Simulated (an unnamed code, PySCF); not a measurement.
Pair of molecules: HCl (SMILES Cl) (first 2 atoms) with H2S (SMILES S); geometry from B3LYP-D3(BJ)/def2-TZVP, rigid monomers moved along the line of their centres of mass till H2···S3 is 3.34 Å.
(charge 0, multiplicity 1):
```xyz
5

Cl     0.5536     0.1862    -0.6266
H      0.4726     0.3489     0.6605
S      0.2065     0.4776     3.9901
H     -0.9247    -0.2467     3.9672
H      0.9765    -0.6138     4.1334
```

Counterpoise-corrected where a basis set is named; no monomer relaxation. Rows marked so take none.

Rows in 3-21G carry no dispersion term and start afresh at each structure.

The values were computed with the unnamed code (Gaussian basis) for Hartree–Fock, density functionals and correlated methods; PySCF for 3-21G rows, the dispersion terms.

Q: One of these levels gives -59.4 meV for the interaction energy. Which one is it?
A) HF/aug-cc-pV(D+d)Z
B) HF/3-21G (no counterpoise)
C) PBE-D3(BJ)/def2-TZVPPD

A: A, HF/aug-cc-pV(D+d)Z. The others give -78.5 (HF/3-21G (no counterpoise)), -95.3 (PBE-D3(BJ)/def2-TZVPPD)

The unnamed code is an electronic-structure program.
